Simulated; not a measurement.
# Appearance energy of a fragment ion: SiH2(NH2)(SiH3) → [SiH3]+ + SiH2(NH2) + e⁻

Species: SiH2(NH2)(SiH3), singlet; [SiH3]+ `[SiH3+]`, singlet; SiH2(NH2), doublet. 

Shapes, held fixed at every level: PBE0-D4/def2-TZVP. Flexible molecules stand in one conformer, not always the lowest. Programs: an electronic-structure code. Electronic energies: no zero-point or thermal term.

| level | kind | ΔE (eV) | less CCSD(T)/CBS estimate | core time (sum over the molecules) |
| --- | --- | --- | --- | --- |
| SPW92/def2-TZVPP | LDA | +11.78 | +0.32 | 7.2 s |
| PBE-D4/def2-TZVPP | GGA | +11.39 | -0.07 | 16 s |
| r2SCAN-D4/def2-TZVPP | meta-GGA | +11.40 | -0.06 | 30 s |
| B3LYP-D4/def2-TZVPP | global hybrid | +11.35 | -0.11 | 26 s |
| MP2/def2-SVP | perturbation theory | +10.97 | -0.49 | – |
| CCSD/def2-SVP | coupled cluster or CI | +10.96 | -0.50 | – |
| CCSD(T)/def2-TZVPP | coupled cluster or CI | +11.30 | -0.16 | 35 s |
| CCSD(T)/CBS estimate | coupled cluster or CI | +11.46 | 0.00 | 90 s |

The highest level, CCSD(T)/CBS estimate, gives ΔE = +11.46 eV; the levels span +10.96 to +11.78. The column of differences is taken from that level and isn't an error. No measured value is set beside it here. Open shells run unrestricted unless RO is named. The CBS estimate extrapolates MP2 from def2-TZVPP and def2-QZVPP and adds CCSD(T) − MP2 in the triple-zeta set, cores frozen. The onset seen in experiment also holds zero-point changes and kinetic shifts. Core time is wall time times threads, on shared x86 and Arm servers, and rough.

Run times: 20 of the runs behind this (inputs of 4 to 10 atoms) took 0.15 to 27 s of wall time each (median 1.9 s), on 2 threads (processor not recorded), plus one NVIDIA H100 GPU for one of the runs. Of these: CCSD(T)/def2-SVP single point (3 runs, 4 to 10 atoms), 0.15 to 4.8 s each on 2 threads; PBE0-D4/def2-TZVP vibrational analysis (2 runs, 4 to 6 atoms), 2 to 27 s each on 2 threads. This isn't a like-for-like benchmark. Some GPUs were shared with other jobs. The program was a development build.
